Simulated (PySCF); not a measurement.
Two species compared at the same levels of theory.

First species: C3H13NO2Si3.
Atom-mapped SMILES: `[CH3:1][CH2:2][O:3][C:4](=[O:5])[SiH2:6][N:7]([SiH3:8])[SiH3:9]` (hydrogens: H10, H11, H12 on C1; H13, H14 on C2; H15, H16 on Si6; H17, H18, H19 on Si8; H20, H21, H22 on Si9)

Second species: azulene, C10H8.
SMILES with atom numbers: `[cH:1]1[cH:2][cH:3][c:4]2[cH:5][cH:6][cH:7][c:8]-2[cH:9][cH:10]1` (hydrogens: H11 on C1; H12 on C2; H13 on C3; H14 on C5; H15 on C6; H16 on C7; H17 on C9; H18 on C10)

Levels: PBE0/pcSseg-1 for dipole moment, HOMO energy, LUMO energy and HOMO–LUMO gap; GFN2-xTB for rotational constant A and rotational constant C. Geometries: GFN2-xTB. Each structure is a single optimised conformer of the isolated species, non-relativistic unless stated; the electronic structure was computed with PySCF and density fitting.

The conformers computed, where there is a choice (atom-mapped SMILES and torsion angles):
- `[CH3:1][CH2:2][O:3][C:4](=[O:5])[SiH2:6][N:7]([SiH3:8])[SiH3:9]`: C1–C2–O3–C4 160°, C2–O3–C4–O5 1°, O3–C4–Si6–N7 180°, C4–Si6–N7–Si8 6°

Values for the first species:

```
Dipole moment         : 2.42 D
HOMO energy           : -7.43 eV
LUMO energy           : -0.60 eV
HOMO–LUMO gap         : 6.83 eV
Rotational constant A : 2.325 GHz
Rotational constant C : 0.388 GHz
```

(1) Estimate the same properties for the second species, and the change in each.

Results:

(1) 
| property | first | second | second less first |
| --- | --- | --- | --- |
| dipole moment | 2.42 D | 1.11 D | -1.31 D |
| HOMO energy | -7.43 eV | -5.75 eV | +1.68 eV |
| LUMO energy | -0.60 eV | -2.11 eV | -1.51 eV |
| HOMO–LUMO gap | 6.83 eV | 3.64 eV | -3.19 eV |
| rotational constant A | 2.325 GHz | 2.887 GHz | +0.562 GHz |
| rotational constant C | 0.388 GHz | 0.883 GHz | +0.495 GHz |

On the first: A dipole of 2.42 D is allowed in C1, and pure rotational transitions are dipole-allowed. The dipole equals about 8.1 × 10⁻³⁰ C·m (1 D = 3.33564 × 10⁻³⁰ C·m).

On the second: The dipole equals about 3.7 × 10⁻³⁰ C·m (1 D = 3.33564 × 10⁻³⁰ C·m). Point group C2v permits a dipole; with 1.11 D the species has a pure rotational spectrum.

Timing: of two timed runs behind this (PBE0/pcSseg-1 NMR shielding; inputs of 18 to 22 atoms), the shorter took 57 s of wall time and the longer 92 s, on one thread of Arm Neoverse N1 (where recorded). Some hosts were shared with other jobs, which can slow a run.
